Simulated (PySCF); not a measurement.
# quartet SiNH4 at 6 levels

Wanted: a comparison of 6 runs (U-r2SCAN/STO-3G, UB3LYP/STO-3G, USVWN5/STO-3G, UMP2/STO-3G, NEVPT2(5,5)/STO-3G, FCI/STO-3G) of quartet SiNH4. The job is set up through a Python script.

The results are computed with PySCF 2.14.0.

8 further runs of the same task are left out: 8 set aside as unsound or not needed.

**1. The molecule**

SiNH4: 6 atoms, total charge 0, spin state quartet. SMILES of the parent species: `[NH][SiH3]`. The shape is that of a PBE0-D4/def2-TZVP optimisation. That shape belongs to the parent species and isn't relaxed for this state.

Bond lengths: N1–Si2 1.753 Å, N1–H3 1.023 Å, Si2–H4 1.491 Å, Si2–H5 1.491 Å, Si2–H6 1.481 Å. Angles: N1–Si2–H4 110.8°, N1–Si2–H5 109.1°, N1–Si2–H6 109.3°, Si2–N1–H3 111.9°, H4–Si2–H5 108.6°, H4–Si2–H6 109.5°, H5–Si2–H6 109.5°.

**2. The energy at U-r2SCAN/STO-3G (run 1)**

File run.py:

```python
from pyscf import gto, dft

mol = gto.M(
    atom='''
N      0.592100    -0.835200     0.909500
Si    -0.203700     0.347600    -0.110000
H      0.922800    -1.640700     0.372700
H     -1.310600    -0.282300    -0.885500
H      0.789500     0.911800    -1.068900
H     -0.748100     1.434800     0.736200
''',
    verbose=4,
    max_memory=1860,
    basis='sto-3g',
    spin=3,
)

ks = dft.UKS(mol, xc='r2scan')
ks.grids.level = 5
ks.conv_tol = 1e-10
ks.kernel()
if not ks.converged:
    ks = ks.newton().run(ks.mo_coeff, ks.mo_occ)

e_tot = ks.e_tot
print('E = %.10f Eh' % e_tot)
```

Started as:

```sh
OMP_NUM_THREADS=1 python run.py
```

The log of the run:

```text
PySCF version 2.14.0

[... 58 lines left out ...]
[... the frontier-level lines of each cycle are left out ...]
[... 5 lines left out ...]
[... 5 lines left out ...]
[... 5 lines left out ...]
[... 5 lines left out ...]
[... 5 lines left out ...]
[... 5 lines left out ...]
[... 5 lines left out ...]
[... 5 lines left out ...]

cycle= 9 E= -342.082857342697  delta_E= -1.1e-07  |g|= 7.28e-05  |ddm|= 0.0027


cycle= 10 E= -342.0828573505  delta_E= -7.8e-09  |g|= 1.57e-05  |ddm|= 0.00024


cycle= 11 E= -342.08285735095  delta_E= -4.51e-10  |g|= 6.24e-06  |ddm|= 9.47e-05


cycle= 12 E= -342.082857351009  delta_E= -5.82e-11  |g|= 2.41e-06  |ddm|= 3.97e-05


Extra cycle  E= -342.082857351015  delta_E= -6.76e-12  |g|= 1.72e-06  |ddm|= 2.03e-05
converged SCF energy = -342.082857351015  <S^2> = 3.7517097  2S+1 = 4.0008548
E = -342.0828573510 Eh
```

Wall time 7.8 s (1 thread of Intel Xeon Platinum 8375C at 2.90GHz (Ice Lake), shared host); peak memory 0.21 GiB.

**3. A single-point energy at UB3LYP/STO-3G (run 2)**

File job.py:

```python
from pyscf import gto, dft

system = gto.M(
    atom='''
N      1.118907    -1.578299     1.718706
Si    -0.384937     0.656869    -0.207870
H      1.743839    -3.100474     0.704301
H     -2.476675    -0.533470    -1.673352
H      1.491939     1.723052    -2.019928
H     -1.413704     2.711379     1.391216
''',
    unit='bohr',
    spin=3,
    basis='sto-3g',
    verbose=3,
    max_memory=1860,
    charge=0,
)

ks = dft.UKS(system, xc='b3lyp')
ks.conv_tol = 1e-10
ks.grids.level = 5
ks.kernel()
if not ks.converged:
    ks = ks.newton().run(ks.mo_coeff, ks.mo_occ)

energy = ks.e_tot
print(f'total energy: {energy:.8f} hartree')
```

Started as:

```sh
OMP_NUM_THREADS=1 python job.py
```

The log of the run:

```text
WARN: HOMO 0.192545028170757 >= LUMO -0.28883399823875

WARN: HOMO 0.209913473845958 >= LUMO -0.0704883422286852

WARN: HOMO 0.198457094553297 >= LUMO -0.10431692819964

WARN: HOMO 0.200482012718855 >= LUMO -0.0897247611096621

WARN: HOMO 0.192801986979272 >= LUMO -0.0927432279305812

WARN: HOMO 0.192106605090054 >= LUMO -0.0916810546841522

WARN: HOMO 0.19139797250663 >= LUMO -0.0913992999818061

WARN: HOMO 0.191432295535163 >= LUMO -0.0914243798999801

WARN: HOMO 0.191421488235666 >= LUMO -0.0914210842271528

WARN: HOMO 0.191421328030447 >= LUMO -0.091430808526588

WARN: HOMO 0.19142200915123 >= LUMO -0.091429799222821

WARN: HOMO 0.191422633317854 >= LUMO -0.0914298077861165

WARN: HOMO 0.191422373724446 >= LUMO -0.0914300640036125

converged SCF energy = -342.133400521258  <S^2> = 3.7515352  2S+1 = 4.0007675
total energy: -342.13340052 hartree
```

Wall time 6 s (1 thread of Intel Xeon Platinum 8375C at 2.90GHz (Ice Lake), shared host); peak memory 0.2 GiB.

Runs 3 to 5 aren't shown in full; the table further down has their settings and results.

**4. The energy at FCI/STO-3G (run 6)**

File calc.py:

```python
from pyscf import gto, scf, mcscf

mol = gto.M(
    atom='''
N    0.592100  -0.835200   0.909500
Si  -0.203700   0.347600  -0.110000
H    0.922800  -1.640700   0.372700
H   -1.310600  -0.282300  -0.885500
H    0.789500   0.911800  -1.068900
H   -0.748100   1.434800   0.736200
''',
    basis='sto-3g',
    max_memory=1860,
    spin=3,
    verbose=4,
)

mf = scf.ROHF(mol)
mf.conv_tol = 1e-10
mf.kernel()
if not mf.converged:
    mf = mf.newton().run(mf.mo_coeff, mf.mo_occ)

cas = mcscf.CASCI(mf, mf.mo_coeff.shape[-1] - 6, (mol.nelec[0] - 6, mol.nelec[1] - 6))  # full CI above the frozen core
cas.fix_spin_(ss=3.75)
cas.kernel()
e_final = cas.e_tot
print(f'total energy: {e_final:.8f} hartree')
```

Started as:

```sh
OMP_NUM_THREADS=1 python calc.py
```

The log of the run:

```text
PySCF version 2.14.0

[... 66 lines left out ...]
converged SCF energy = -341.278540108697
[... 1 line left out ...]
******** <class 'pyscf.mcscf.casci.CASCI'> ********
CAS (8e+5e, 12o), ncore = 6, nvir = 0
natorb = False
canonicalization = True
sorting_mo_energy = False
******** <class 'pyscf.fci.addons.SpinPenaltyFCISolver'> ********
max. cycles = 200
conv_tol = 1e-08
davidson only = True
linear dependence = 1e-12
level shift = 0.001
max iter space = 12
nroots = 1
pspace_size = 400
spin = None
Density matrix diagonal elements [1.98904274 1.9785015  1.97271008 1.96262686 1.96104467 1.0132572
 1.00568004 0.98149961 0.03697125 0.03819566 0.03001616 0.03045426]
CASCI converged
CASCI E = -341.368503838955  E(CI) = -33.1026114239810  S^2 = 3.7500000
total energy: -341.36850384 hartree
```

It took 5.4 s on 1 thread of Intel Xeon Platinum 8375C at 2.90GHz (Ice Lake), shared host; peak memory 0.2 GiB.

**5. Overview of the runs**

| run | level | integration grid | frozen core orbitals | energy (Eh) | dipole moment (D) of the reference | ⟨S²⟩ | wall time |
| --- | --- | --- | --- | --- | --- | --- | --- |
| 1 | U-r2SCAN/STO-3G | 5 | – | -342.082857 | 1.83 | 3.752 | 7.8 s |
| 2 | UB3LYP/STO-3G | 5 | – | -342.133401 | 1.83 | 3.752 | 6 s |
| 3 | USVWN5/STO-3G | 5 | – | -340.430783 | 1.42 | 3.752 | 3 s |
| 4 | UMP2/STO-3G | – | 6 | -341.336283 | 2.95 | 3.757 | 0.7 s |
| 5 | NEVPT2(5,5)/STO-3G | – | – | -341.342193 | 2.90 | – | 0.84 s |
| 6 | FCI/STO-3G | – | 6 | -341.368504 | 2.90 | – | 5.4 s |

**6. What came out**

| quantity | value |
| --- | --- |
| run 6: total energy | -341.36850 Eh |
| run 6: dipole moment (Hartree–Fock density) | 2.90 D |
| run 6: correlation energy (6 core orbitals frozen) | -90.0 mEh |

In words: Against full CI in this basis: UMP2 +32.2 mEh. Over runs 1, 2, 3 the dipole moment (its size) runs from 1.42 D (USVWN5/STO-3G) to 1.83 D (UB3LYP/STO-3G). Totals of different functionals can't be ranked against each other. In runs 1, 2, 3, 4, 5, 6 the basis is minimal, so the values are rough. All runs together took 24 s, the longest 7.8 s.
